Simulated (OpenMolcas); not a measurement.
**A workflow on SO2 (sulfur dioxide)**

We compute a single-point energy (HF/STO-3G), then a single-point energy (FCI/STO-3G), then the excited states of SO2 (sulfur dioxide). 

The calculation is run with OpenMolcas 26.06.

1 further run of the same task is left out (it didn't finish).

## (1) The molecule

The species is SO2 (3 atoms), meant as a singlet with charge 0. As SMILES, `O=S=O`. Geometry: relaxed at GFN2-xTB.

Bond lengths: O1–S2 1.434 Å, S2–O3 1.434 Å. Angles: O1–S2–O3 116.4°.

## (2) The energy at HF/STO-3G (run 1)

Contents of step1.input:

```
* O2S Hartree-Fock
>>> EXPORT MOLCAS_PRINT=2
&GATEWAY
BasLib=$CurrDir
Coord
3
angstrom
O       -0.970250       0.629650      -0.459050
S        0.280030       0.371410       0.194090
O        0.690220      -1.001060       0.264960
Basis=STO-3G
Group=NoSym
&SEWARD
&SCF
PrOrbitals=1 1
```

The basis set STO-3G is read from a file made from the Basis Set Exchange's data (not shown).

Launch:

```sh
$ export MOLCAS_MEM=1860
$ pymolcas step1.input > step1.log
```

Log:

```text
--- Start Module: gateway ---
[...]
--- Stop Module: gateway /rc=_RC_ALL_IS_WELL_ ---
--- Start Module: seward ---
[...]
      Basis functions           19
--- Stop Module: seward /rc=_RC_ALL_IS_WELL_ ---
--- Start Module: scf ---
[...]
       Convergence after  11 Iterations
[...]
::    Total SCF energy                               -540.6073106459
[...]
      Total spin, S                                     0.0000000000
[...]
      Total electronic charge=   32.000000
      Total            charge=   -0.000000
[...]
      Dipole Moment (debye):
      Origin of the operator (angstrom)=    0.0699    0.0928    0.0485
                   X=  1.0559E+00               Y=  1.4009E+00               Z=  7.3192E-01           Total=  1.9009E+00
      Quadrupole Moment (debye*angstrom):
[...]
--- Stop Module: scf /rc=_RC_ALL_IS_WELL_ ---
[...]
```

Wall time 1.6 s (1 thread of Intel Xeon Platinum 8488C (Sapphire Rapids), shared host); peak memory 0.37 GiB.

## (3) A single-point energy at FCI/STO-3G (run 2)

Contents of step2.inp:

```
&gateway
 baslib
 $CurrDir
 coord
 3
 angstrom
 O       -0.970250       0.629650      -0.459050
 S        0.280030       0.371410       0.194090
 O        0.690220      -1.001060       0.264960
 basis
 STO-3G
 group
 NoSym

&seward

&rasscf
 fileorb
 $CurrDir/step1.ScfOrb
 spin
 1
 nactel
 18 0 0
 inactive
 7
 ras2
 12
 ciroot
 3 3 1
 orblisting
 Nothing
 orbappear
 Compact
 cionly
```

The basis set STO-3G is read from a file made from the Basis Set Exchange's data (not shown).

Launch:

```sh
$ export MOLCAS_MEM=1860
$ pymolcas step2.inp > step2.log
```

Log:

```text
[...]
      Basis functions           19
[...]
      Number of active orbitals                 12
[...]
      Spin quantum number                      0.0
[...]
      Active orbitals                           12
[...]
      Number of CSFs                         15730
[...]
      Number of root(s) required                 3
[...]
      printout of CI-coefficients larger than  0.05 for root  1
      energy=    -540.817544
      conf/sym  111111111111     Coeff  Weight
             1  222222222000  -0.89721 0.80499
             5  222222220200   0.29171 0.08510
            12  2222222u20d0   0.07836 0.00614
            16  222222u2dud0  -0.08422 0.00709
            21  222222u2udd0  -0.09216 0.00849
            53  222222u2200d   0.06204 0.00385
[...]
      Natural orbitals and occupation numbers for root  1
      sym 1:   1.998725   1.998308   1.996496   1.988210   1.973094   1.989086   1.956653   1.963373   1.775715   0.254287
               0.057660   0.048393
      Natural orbitals and occupation numbers for root  2
      sym 1:   1.998202   1.998142   1.992623   1.982422   1.986447   1.963027   1.843930   1.134594   1.869870   1.141438
               0.050925   0.038379
      Natural orbitals and occupation numbers for root  3
      sym 1:   1.998265   1.998132   1.996443   1.971937   1.985846   1.974250   1.181434   1.793701   1.827191   1.184719
               0.047192   0.040891
[...]
::    RASSCF root number  1 Total energy:   -540.81754386
::    RASSCF root number  2 Total energy:   -540.71555256
::    RASSCF root number  3 Total energy:   -540.69608676
[...]
      Dipole Moment (debye):
      Origin of the operator (angstrom)=    0.0699    0.0928    0.0485
                   X=  4.2309E-01               Y=  5.6206E-01               Z=  2.9334E-01           Total=  7.6221E-01
      Quadrupole Moment (debye*angstrom):
[...]
```

Wall time 11 s (1 thread of Intel Xeon Platinum 8488C (Sapphire Rapids), shared host); peak memory 0.37 GiB.

The roots found:

```csv
excited state,energy (eV)
1,2.775
2,3.305
```

## (4) The excited states at FCI/STO-3G (run 3)

Contents of step3.inp:

```
* O2S full CI
>>> EXPORT MOLCAS_PRINT=2

&gateway
 baslib = $CurrDir
 coord
 3
 angstrom
 O       -0.970250       0.629650      -0.459050
 S        0.280030       0.371410       0.194090
 O        0.690220      -1.001060       0.264960
 basis = STO-3G
 group = NoSym

&seward

&rasscf
 fileorb = $CurrDir/step1.ScfOrb
 spin = 1
 nactel = 18 0 0
 inactive = 7
 ras2 = 12
 ciroot = 4 4 1
 orblisting = Nothing
 orbappear = Compact
 cionly

&rassi
 nrofjobiphs = 1 all
```

The basis set STO-3G is read from a file made from the Basis Set Exchange's data (not shown).

Launch:

```sh
$ export MOLCAS_MEM=1860
$ pymolcas step3.inp > step3.log
```

Log:

```text
[...]
      Basis functions           19
[...]
      Number of active orbitals                 12
[...]
      Spin quantum number                      0.0
[...]
      Active orbitals                           12
[...]
      Number of CSFs                         15730
[...]
      Number of root(s) required                 4
[...]
      Natural orbitals and occupation numbers for root  1
      sym 1:   1.998725   1.998308   1.996496   1.988210   1.973094   1.989086   1.956653   1.963373   1.775715   0.254287
               0.057660   0.048393
      Natural orbitals and occupation numbers for root  2
      sym 1:   1.998202   1.998142   1.992623   1.982422   1.986447   1.963027   1.843930   1.134594   1.869870   1.141438
               0.050925   0.038379
      Natural orbitals and occupation numbers for root  3
      sym 1:   1.998265   1.998132   1.996443   1.971937   1.985846   1.974250   1.181434   1.793701   1.827191   1.184719
               0.047192   0.040891
      Natural orbitals and occupation numbers for root  4
      sym 1:   1.997257   1.997009   1.991317   1.977902   1.998948   1.968410   1.435787   0.581770   1.995881   1.993017
               0.036822   0.025880
[...]
::    RASSCF root number  1 Total energy:   -540.81754386
::    RASSCF root number  2 Total energy:   -540.71555256
[...]
      Dipole Moment (debye):
      Origin of the operator (angstrom)=    0.0699    0.0928    0.0485
                   X=  1.5671E-01               Y=  2.0734E-01               Z=  1.0856E-01           Total=  2.8166E-01
      Quadrupole Moment (debye*angstrom):
[...]
::    RASSI State    1     Total energy:    -540.81754386293005
::    RASSI State    2     Total energy:    -540.71555256256920
::    RASSI State    3     Total energy:    -540.69608676136670
::    RASSI State    4     Total energy:    -540.60168540187567
[...]
```

It took 70 s on 1 thread of Intel Xeon Platinum 8488C (Sapphire Rapids), shared host; peak memory 0.37 GiB.

The roots found:

| excited state | energy (eV) | strength |
| --- | --- | --- |
| 1 | 2.775 | 0.0007 |
| 2 | 3.305 | 0.0000 |
| 3 | 5.874 | 0.0001 |

## (5) What came out

```
                                                            quantity          value
                                      run 1, HF/STO-3G: total energy  -540.60731 Eh
                                     run 1, HF/STO-3G: dipole moment         1.90 D
                                       run 1, HF/STO-3G: HOMO energy       -7.62 eV
                                       run 1, HF/STO-3G: LUMO energy        4.66 eV
                                     run 1, HF/STO-3G: HOMO–LUMO gap       12.27 eV
                                     run 2, FCI/STO-3G: total energy  -540.81754 Eh
                       run 2, FCI/STO-3G: dipole moment (CI density)         1.26 D
run 2, FCI/STO-3G: lowest excitation energy within this active space        2.78 eV
```

**Reading.** Excitation energies in a minimal basis are rough. Mulliken charges (run 2, FCI/STO-3G) run from -0.36 on O1 to +0.73 on S2. Mulliken charges (run 3, FCI/STO-3G) run from -0.36 on O1 to +0.73 on S2.
